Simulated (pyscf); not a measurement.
HF + H₂C=CH₂ + I⁻ → F⁻ + H₃C–CH₂–I, an addition across a multiple bond or ene-type step (singlet surface; F–H broken, C–H, C–I formed). Structures and frequencies: ωB97X-D3(BJ)/def2-SVPD in PySCF. Energies in kJ/mol from the separated reactants.

Small-basis levels: PySCF, no dispersion term, spherical d functions. AM1 to PM7: differences of heats of formation from MOPAC, which are fitted to 298 K values and so differ in kind from electronic energies by zero-point and thermal terms. Cost: rough CPU time at the saddle relative to B3LYP/6-31G*+LANL2DZ, from one job on a shared machine.

```tsv
level	barrier	reaction energy	cost
BP86/6-31G*+LANL2DZ	83.8	+300.0	1
PBE/6-31G*+LANL2DZ	69.7	+292.8	2
B3LYP/LANL2DZ	64.6	+182.0	0.9
B3LYP/6-31G*+LANL2DZ	…	+297.8	1
M06-2X/6-31G*+LANL2DZ	119.3	+277.4	2
B3LYP/6-311+G**+LANL2DZ	79.7	+119.6	2
B3LYP/def2-SVP	106.8	+287.1	2
AM1	…	+244.4	–
PM3	223.8	+360.4	–
ωB97M-D3(BJ)/def2-TZVPD	…	+134.7	–
```

### Question
Fill in the missing entries.

### Answer

- B3LYP/6-31G*+LANL2DZ, barrier: 118.4
- AM1, barrier: 156.4
- ωB97M-D3(BJ)/def2-TZVPD, barrier: 114.0

Against the last row the barrier runs from -49.4 (B3LYP/LANL2DZ) to +109.8 kJ/mol (PM3). ωB97M-D3(BJ)/def2-TZVPD has limits of its own. On the reactant side the descent ends in a bound adduct (not fully relaxed), 82.0 kJ/mol under the separated species and 179.9 kJ/mol under the saddle at ωB97X-D3(BJ)/def2-TZVPD. On the product side the descent ends in a bound adduct (not fully relaxed), 75.0 kJ/mol under the separated species and 64.0 kJ/mol under the saddle at ωB97X-D3(BJ)/def2-TZVPD. At ωB97M-D3(BJ) the saddle lies under the separated products, which points to a path from their complex (located at ωB97X-D3(BJ) alone), and parting the products costs more than the saddle. At ωB97X-D3(BJ)/def2-TZVPD the barrier from the zero used here is 97.9 kJ/mol. One saddle was located; it need not be the lowest between these sides. In the def2 sets elements past Kr carry core potentials, without spin-orbit coupling.
